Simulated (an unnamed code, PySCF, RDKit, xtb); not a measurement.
# CH3FOS: from the formula to a structure, part 2 of 2

Only the formula CH3FOS is given. Aim: find the structure of lowest free energy at 298.15 K, then its properties.

xtb, the unnamed code and PySCF; isolated molecules.

### 12 Density, orbitals and dipole (PBE0/def2-TZVPD)

input.yaml reads:

```yaml
crystal:
  periodic: [false, false, false]
  atoms:
    - {symbol: C, position_ang: [0.642516, -1.344549, -0.945845]}
    - {symbol: F, position_ang: [1.157535, -2.594009, -0.750936]}
    - {symbol: O, position_ang: [-0.415497, -1.362658, -1.790385]}
    - {symbol: S, position_ang: [0.126810, -0.664523, 0.681026]}
    - {symbol: H, position_ang: [-1.147500, -1.817321, -1.349411]}
    - {symbol: H, position_ang: [1.428733, -0.724536, -1.401992]}
    - {symbol: H, position_ang: [1.141013, -1.222506, 1.374426]}
basis:
  gaussian:
    orbitals: def2-TZVPD
hamiltonian:
  xc: {name: PBE0}
output:
  forces: true
  orbitals: {seedname: orbitals}
```

On the command line:

```
$ dft run input.yaml --threads 1 --pin off --max-ram 2610MiB --events-out events.jsonl --progress --plain --runs-dir runs
```

The log of the run, shortened:

```text
Warning: RAYON_NUM_THREADS=1 ignored (pool sized by the plan → 1); use --threads N
Functional definition: PBE0
  name "PBE0"
[...]
1023 factors; their error is unknown
[...]
mean field -16678.20915076 eV, -612.9128813943 hartree, gradient 1.2e-5 eV, S^2 0.000000; 0 other end points of the search recorded, 0 dependent functions left out
[...]
reference -16678.20919681 eV, -612.9128830864 hartree; 21, 21 occupied and 169, 169 virtual orbitals, 1023 factors
Total energy: -16678.20919681 eV, -612.9128830864 hartree
Atom 0 at     0.642516    -1.344549    -0.945845 Å, force     0.286473     0.540531     0.129288 eV/Å
Atom 1 at     1.157535    -2.594009    -0.750936 Å, force     0.078655    -0.227807    -0.015664 eV/Å
Atom 2 at    -0.415497    -1.362658    -1.790385 Å, force    -0.228338    -0.130038    -0.044081 eV/Å
Atom 3 at     0.126810    -0.664523     0.681026 Å, force     0.193898    -0.130289    -0.015139 eV/Å
Atom 4 at    -1.147500    -1.817321    -1.349411 Å, force     0.031716     0.059549    -0.102464 eV/Å
Atom 5 at     1.428733    -0.724536    -1.401992 Å, force    -0.224804    -0.203330     0.140219 eV/Å
Atom 6 at     1.141013    -1.222506     1.374426 Å, force    -0.137600     0.091383    -0.092160 eV/Å
Dipole moment:    -0.002184     0.023756     0.101159 e Å
```

It took 6.3 s on 1 thread of Arm Neoverse V2, shared host.

### 13 Frequencies after a tight-binding relaxation (GFN2-xTB)

start.xyz reads:

```xyz
7
c963a
C      0.642516    -1.344549    -0.945845
F      1.157535    -2.594009    -0.750936
O     -0.415497    -1.362658    -1.790385
S      0.126810    -0.664523     0.681026
H     -1.147500    -1.817321    -1.349411
H      1.428733    -0.724536    -1.401992
H      1.141013    -1.222506     1.374426
```

On the command line:

```
$ xtb start.xyz --gfn 2 --ohess tight
```

The log of the run, shortened:

```text
* xtb version 6.7.1
[...]
          :  # basis functions                  25          :
[...]
          :  # electrons                        26          :
[...]
          :  Hamiltonian                  GFN2-xTB          :
[...]
          :  net charge                          0          :
          :  unpaired electrons                  0          :
[...]
   *** convergence criteria satisfied after 10 iterations ***
[...]
   *** GEOMETRY OPTIMIZATION CONVERGED AFTER 12 ITERATIONS ***
[...]
   *** convergence criteria satisfied after 3 iterations ***
[...]
         ::                     SUMMARY                     ::
         :::::::::::::::::::::::::::::::::::::::::::::::::::::
         :: total energy             -15.704558828453 Eh    ::
         :: gradient norm              0.000274464872 Eh/a0 ::
         :: HOMO-LUMO gap              4.450083338081 eV    ::
         ::.................................................::
         :: SCC energy               -15.771835990210 Eh    ::
         :: -> isotropic ES            0.039402812076 Eh    ::
         :: -> anisotropic ES          0.001213686999 Eh    ::
         :: -> anisotropic XC         -0.003353975265 Eh    ::
         :: -> dispersion             -0.002922560079 Eh    ::
         :: repulsion energy           0.067277161757 Eh    ::
         :: add. restraining           0.000000000000 Eh    ::
         :: total charge              -0.000000000000 e     ::
         :::::::::::::::::::::::::::::::::::::::::::::::::::::
[...]
        13        2.0000           -0.4007616             -10.9053 (HOMO)
        14                         -0.2372240              -6.4552 (LUMO)
[...]
     #   Z          covCN         q      C6AA      α(0)
     1   6          3.526     0.315    16.896     6.050
     2   9          0.804    -0.246    11.725     4.045
     3   8          1.669    -0.386    20.575     6.124
     4  16          1.919    -0.271   152.730    20.800
     5   1          0.805     0.335     0.625     1.241
     6   1          0.924     0.073     2.054     2.241
     7   1          0.923     0.180     1.204     1.716
[...]
          | TOTAL ENERGY              -15.704558828454 Eh   |
          | TOTAL ENTHALPY            -15.657776507732 Eh   |
          | TOTAL FREE ENERGY         -15.691967827414 Eh   |
          | GRADIENT NORM               0.000274423191 Eh/α |
[...]
```

### 14 Electronic excitations (TD-CAM-B3LYP/def2-SVPD)

An in-house driver calls PySCF's response routines at TD-CAM-B3LYP/def2-SVPD; it has no typed input.

The log of the run:

```text
coarse grid: 6744 points
cycle   1  E = -612.6547695861  dE =  5.018e-01  |g| = 7.609e-01  |ddm| = 2.932e+00
cycle   2  E = -612.6134748793  dE =  4.129e-02  |g| = 9.475e-01  |ddm| = 1.351e+00
cycle   3  E = -612.7686747044  dE = -1.552e-01  |g| = 4.215e-02  |ddm| = 7.602e-01
cycle   4  E = -612.7690487057  dE = -3.740e-04  |g| = 1.896e-02  |ddm| = 8.035e-02
cycle   5  E = -612.7691377718  dE = -8.907e-05  |g| = 6.247e-03  |ddm| = 3.108e-02
cycle   6  E = -612.7691481057  dE = -1.033e-05  |g| = 1.446e-03  |ddm| = 9.916e-03
cycle   7  E = -612.7691487694  dE = -6.638e-07  |g| = 5.670e-04  |ddm| = 3.180e-03
final grid: 61888 points
cycle   8  E = -612.8407435442  dE = -1.481e-05  |g| = 3.399e-03  |ddm| = 2.209e-02
cycle   9  E = -612.8407424784  dE =  1.066e-06  |g| = 4.399e-03  |ddm| = 5.443e-03
cycle  10  E = -612.8407455336  dE = -3.055e-06  |g| = 1.653e-04  |ddm| = 2.752e-03
cycle  11  E = -612.8407455384  dE = -4.723e-09  |g| = 1.386e-04  |ddm| = 3.614e-04
cycle  12  E = -612.8407455423  dE = -3.929e-09  |g| = 2.239e-05  |ddm| = 1.491e-04
cycle  13  E = -612.8407455424  dE = -1.262e-10  |g| = 7.794e-06  |ddm| = 3.139e-05
converged SCF energy = -612.8407455424

Static polarisability (au): isotropic 41.524, principal 37.453 39.555 47.562

Singlet excitations
state   eV       nm        f      main configurations
  1   5.6656    218.8   0.00546   H->L 0.79
  2   6.7834    182.8   0.04349   H->L+1 0.91
  3   7.6516    162.0   0.02663   H->L+2 0.74
  4   7.8893    157.2   0.03226   H->L+3 0.54, H->L+2 0.17, H-1->L 0.09
  5   7.9984    155.0   0.04255   H-1->L 0.70, H->L+3 0.16
  6   8.4146    147.3   0.01252   H->L+4 0.75
  7   8.5581    144.9   0.02133   H-2->L 0.70, H-1->L+2 0.08
  8   8.6916    142.6   0.01253   H->L+5 0.61, H->L+6 0.11

Triplet excitations (Tamm-Dancoff, eV): 5.1582 6.2898 6.8936
```

The roots found:

| excited state | energy (eV) | strength |
| --- | --- | --- |
| 1 | 5.666 | 0.0055 |
| 2 | 6.783 | 0.0435 |
| 3 | 7.652 | 0.0266 |
| 4 | 7.889 | 0.0323 |
| 5 | 7.998 | 0.0425 |
| 6 | 8.415 | 0.0125 |
| 7 | 8.558 | 0.0213 |
| 8 | 8.692 | 0.0125 |

### 15 NMR shieldings (GIAO PBE0/pcSseg-1)

An in-house driver calls PySCF's response routines at GIAO PBE0/pcSseg-1; it has no typed input.

The log of the run:

```text
coarse grid: 6744 points
cycle   1  E = -612.6273714907  dE =  5.100e-01  |g| = 7.420e-01  |ddm| = 2.254e+00
cycle   2  E = -612.5381253505  dE =  8.925e-02  |g| = 1.056e+00  |ddm| = 9.437e-01
cycle   3  E = -612.7232682550  dE = -1.851e-01  |g| = 4.971e-02  |ddm| = 5.640e-01
cycle   4  E = -612.7237808795  dE = -5.126e-04  |g| = 2.115e-02  |ddm| = 6.663e-02
cycle   5  E = -612.7238693221  dE = -8.844e-05  |g| = 4.813e-03  |ddm| = 2.145e-02
cycle   6  E = -612.7238718188  dE = -2.497e-06  |g| = 2.510e-03  |ddm| = 4.048e-03
final grid: 61888 points
cycle   7  E = -612.7658004808  dE = -1.752e-05  |g| = 8.958e-03  |ddm| = 1.735e-02
cycle   8  E = -612.7657873503  dE =  1.313e-05  |g| = 1.238e-02  |ddm| = 1.309e-02
cycle   9  E = -612.7658148091  dE = -2.746e-05  |g| = 8.048e-04  |ddm| = 7.547e-03
cycle  10  E = -612.7658149245  dE = -1.155e-07  |g| = 1.665e-04  |ddm| = 7.626e-04
cycle  11  E = -612.7658149289  dE = -4.413e-09  |g| = 7.822e-05  |ddm| = 1.813e-04
cycle  12  E = -612.7658149302  dE = -1.247e-09  |g| = 1.299e-05  |ddm| = 6.041e-05
cycle  13  E = -612.7658149302  dE = -3.388e-11  |g| = 4.098e-06  |ddm| = 1.414e-05
converged SCF energy = -612.7658149302

GIAO shielding tensors (ppm)
atom      isotropic    diamagn.    paramagn.     s11        s22        s33       span
  0 C       73.956     245.514    -171.558     45.732     75.490    100.647     54.915
  1 F      256.412     471.069    -214.657    156.885    290.443    321.907    165.022
  2 O      209.535     388.414    -178.879    173.524    203.710    251.371     77.847
  3 S      488.556    1056.740    -568.184    278.379    384.355    802.933    524.554
  4 H       28.866      30.912      -2.046     22.511     27.192     36.896     14.385
  5 H       24.747      28.199      -3.451     21.689     23.682     28.871      7.182
  6 H       28.384      29.445      -1.061     22.099     26.320     36.733     14.634
```

Isotropic shieldings, averaged over atoms that the bond graph makes equivalent (absolute, not shifts):

| atoms | shielding (ppm) |
| --- | --- |
| C1 | 74.0 |
| F2 | 256.4 |
| O3 | 209.5 |
| S4 | 488.6 |
| H5 | 28.87 |
| H6 | 24.75 |
| H7 | 28.38 |

### 16 The cation at the same geometry (PBE0/def2-TZVPD)

input.yaml reads:

```yaml
basis:
  gaussian: {orbitals: def2-TZVPD}
crystal:
  periodic: [false, false, false]
  atoms:
    - symbol: C
      position_ang: [0.642516, -1.344549, -0.945845]
    - symbol: F
      position_ang: [1.157535, -2.594009, -0.750936]
    - symbol: O
      position_ang: [-0.415497, -1.362658, -1.790385]
    - symbol: S
      position_ang: [0.126810, -0.664523, 0.681026]
    - symbol: H
      position_ang: [-1.147500, -1.817321, -1.349411]
    - symbol: H
      position_ang: [1.428733, -0.724536, -1.401992]
    - symbol: H
      position_ang: [1.141013, -1.222506, 1.374426]
total_charge: 1
magnetization: {spin_polarized: true, initial_magnetization: 1}
hamiltonian: {xc: pbe0}
```

On the command line:

```
$ dft run input.yaml --threads 1 --pin off --max-ram 2610MiB --events-out events.jsonl --progress --plain --runs-dir runs
```

The log of the run:

```text
Warning: RAYON_NUM_THREADS=1 ignored (pool sized by the plan → 1); use --threads N
[... 2 set-up lines as earlier in the session ...]
  parameter a = 0.25
  parameter kappa = 0.804
  parameter beta = 0.06672455060314922
  exchange = (1 - a)*pbe_x(kappa = kappa, mu = beta*pi^2/3) + a*exact_x
  correlation = pbe_c(beta = beta)
1023 factors; their error is unknown
mean field evaluation 1: about -16655.9855 eV, gradient 5.9e1 eV
mean field evaluation 2: about -16570.3896 eV, gradient 1.4e2 eV
mean field evaluation 4: about -16667.7535 eV, gradient 9.9e0 eV
mean field evaluation 8: about -16668.0575 eV, gradient 1.0e-1 eV
mean field evaluation 16: about -16668.0907 eV, gradient 4.5e-3 eV
mean field -16668.09071366 eV, -612.5410356894 hartree, gradient 3.4e-5 eV, S^2 0.756533; 2 other end points of the search recorded, 0 dependent functions left out
reference -16668.09074821 eV, -612.5410369591 hartree; 21, 20 occupied and 169, 170 virtual orbitals, 1023 factors
Total energy: -16668.09074821 eV, -612.5410369591 hartree
```

Wall time 12 s (1 thread of Arm Neoverse V2, shared host).

Difference from the parent: 10.12 eV.

### 17 The anion at the same geometry (PBE0/def2-TZVPD)

input.yaml reads:

```yaml
crystal:
  periodic: [false, false, false]
  atoms:
    - {symbol: C, position_ang: [0.642516, -1.344549, -0.945845]}
    - {symbol: F, position_ang: [1.157535, -2.594009, -0.750936]}
    - {symbol: O, position_ang: [-0.415497, -1.362658, -1.790385]}
    - {symbol: S, position_ang: [0.126810, -0.664523, 0.681026]}
    - {symbol: H, position_ang: [-1.147500, -1.817321, -1.349411]}
    - {symbol: H, position_ang: [1.428733, -0.724536, -1.401992]}
    - {symbol: H, position_ang: [1.141013, -1.222506, 1.374426]}
basis:
  gaussian:
    orbitals: def2-TZVPD
total_charge: -1
magnetization:
  spin_polarized: true
  initial_magnetization: 1
hamiltonian:
  xc: {name: PBE0}
scf:
  lower_state_search: "off"
```

On the command line:

```
$ dft run input.yaml --threads 1 --pin off --max-ram 2610MiB --events-out events.jsonl --progress --plain --runs-dir runs
```

The log of the run, shortened:

```text
Warning: RAYON_NUM_THREADS=1 ignored (pool sized by the plan → 1); use --threads N
[... 2 set-up lines as earlier in the session ...]
[...]
1023 factors; their error is unknown
[...]
a density is far from that of the atoms, so the factors are made again for it
1320 factors; integrals over basis functions are off by at most 6.7e-4 eV
[...]
mean field -16677.31442562 eV, -612.8800008517 hartree, gradient 4.7e-6 eV, S^2 0.750441; 0 other end points of the search recorded, 0 dependent functions left out
reference -16677.31446035 eV, -612.8800021281 hartree; 22, 21 occupied and 168, 169 virtual orbitals, 1320 factors
Total energy: -16677.31446035 eV, -612.8800021281 hartree
Checks for a lower state left out: stability, starts, cluster_reference, orbital_swaps, neighbouring_geometries, increment
```

Wall time 13 s (1 thread of Arm Neoverse V2, shared host).

Parent less the species with the added electron: -0.89 eV. The extra electron isn't bound at this geometry, so the number measures the basis, not the molecule.

### 18 The triplet at the same geometry (PBE0/def2-TZVPD)

Changes to input.yaml since step 17:

```diff
@@ -13,9 +13,6 @@
     orbitals: def2-TZVPD
-total_charge: -1
+hamiltonian:
+  xc: {name: PBE0}
 magnetization:
   spin_polarized: true
-  initial_magnetization: 1
-hamiltonian:
-  xc: {name: PBE0}
-scf:
-  lower_state_search: "off"
+  initial_magnetization: 2
```

On the command line:

```
$ dft run input.yaml --threads 1 --pin off --max-ram 2610MiB --events-out events.jsonl --progress --plain --runs-dir runs
```

The log of the run, shortened:

```text
Warning: RAYON_NUM_THREADS=1 ignored (pool sized by the plan → 1); use --threads N
[... 7 set-up lines as earlier in the session ...]
1023 factors; their error is unknown
mean field evaluation 1: about -16669.0326 eV, gradient 3.4e1 eV
mean field evaluation 2: about -16646.9885 eV, gradient 7.3e1 eV
mean field evaluation 4: about -16672.9847 eV, gradient 5.4e0 eV
mean field evaluation 8: about -16673.1315 eV, gradient 1.8e-1 eV
mean field evaluation 16: about -16673.1668 eV, gradient 3.8e-3 eV
mean field evaluation 32: about -16673.1571 eV, gradient 1.1e0 eV
mean field -16673.16679826 eV, -612.7275783575 hartree, gradient 6.3e-6 eV, S^2 2.006544; 4 other end points of the search recorded, 0 dependent functions left out
reference -16673.16685136 eV, -612.7275803090 hartree; 22, 20 occupied and 168, 170 virtual orbitals, 1023 factors
Total energy: -16673.16685136 eV, -612.7275803090 hartree
```

It took 14 s on 1 thread of Arm Neoverse V2, shared host.

It lies 5.04 eV above the singlet.

### 19 Stability of the closed-shell solution (PBE0/def2-SVP)

calc.py reads:

```python
from pyscf import gto, dft

molecule = gto.M(
    atom=[
    ('C', (0.642516, -1.344549, -0.945845)),
    ('F', (1.157535, -2.594009, -0.750936)),
    ('O', (-0.415497, -1.362658, -1.790385)),
    ('S', (0.126810, -0.664523, 0.681026)),
    ('H', (-1.147500, -1.817321, -1.349411)),
    ('H', (1.428733, -0.724536, -1.401992)),
    ('H', (1.141013, -1.222506, 1.374426)),
],
    basis='def2-svp',
    verbose=3,
    max_memory=1860,
)

calc0 = dft.RKS(molecule, xc='pbe0')
calc0 = calc0.density_fit(auxbasis='def2-universal-jkfit')
calc0.grids.level = 3
calc0.max_cycle = 100
calc0.kernel()
if not calc0.converged:
    calc0 = calc0.newton().run(calc0.mo_coeff, calc0.mo_occ)

e_tot = calc0.e_tot
print('E = %.10f Eh' % e_tot)
mo_i, mo_e, stable_i, stable_e = calc0.stability(internal=True, external=True, return_status=True)
print('stable: internal', stable_i, 'external', stable_e)
```

On the command line:

```
$ OMP_NUM_THREADS=1 python calc.py
```

The log of the run:

```text
converged SCF energy = -612.511971335073
E = -612.5119713351 Eh
<class 'pyscf.df.df_jk.DFRKS'> wavefunction is stable in the internal stability analysis
<class 'pyscf.df.df_jk.DFRKS'> wavefunction is stable in the real -> complex stability analysis
<class 'pyscf.df.df_jk.DFRKS'> wavefunction is stable in the RHF/RKS -> UHF/UKS stability analysis
stable: internal True external True
```

### 20 Results

What follows sums up all 2 parts.

| quantity | value |
| --- | --- |
| lowest structure found | O[C@H](F)S, singlet, C1 |
| next finalist | OSCF, singlet, 16.8 kcal/mol higher in G |
| share at equilibrium, among the finalists | 100.0 % |
| funnel | 37 starts, 33 minima at GFN2-xTB, 12 screening runs, 3 relaxed, 3 ranked |
| harmonic wavenumbers, lowest and highest (PBE0-D3(BJ)/def2-SVP) | 188 and 3820 cm⁻¹ |
| rotational constants, same geometry | 0.3178, 0.1598, 0.1144 cm⁻¹ |
| dipole moment (PBE0/def2-TZVPD) | 0.50 D |
| HOMO energy (PBE0/def2-TZVPD) | -7.67 eV |
| LUMO energy (PBE0/def2-TZVPD) | -0.35 eV |
| HOMO–LUMO gap (PBE0/def2-TZVPD) | 7.31 eV |
| lowest excitation (TD-CAM-B3LYP/def2-SVPD) | 5.67 eV (f = 0.005) |
| strongest of the states computed, same level | 6.78 eV (f = 0.043) |
| lowest triplet excitation, same level, Tamm-Dancoff | 5.16 eV |
| vertical ionisation energy | 10.12 eV |
| vertical electron affinity | -0.89 eV (unbound: the value depends on the basis) |
| vertical triplet less singlet | +5.04 eV |

In words: `O[C@H](F)S` comes out lowest. The margin of 16.8 kcal/mol over the next finalist is beyond the usual error of the last level; it says nothing of structures that weren't ranked. HF/STO-3G, r2SCAN-D4/def2-SVP, PBE0-D3(BJ)/def2-SVP, HF/def2-TZVP and MP2/def2-TZVP already put its bonding pattern lowest among the structures in one piece; GFN2-xTB favours the singlet C[S@](=O)F (c778a, not a finalist). A loose complex, O=CF.S, lay -0.0 kcal/mol from the best structure in one piece at the screening level; it was neither relaxed nor ranked, and may be the true minimum. The search is not exhaustive (a finite list of starts, one conformer a finalist), so a lower isomer can't be ruled out. Patterns outside the rules of the enumeration were met only by chance. The lowest isomer need not be the one that is made and kept in a bottle, which depends on barriers.
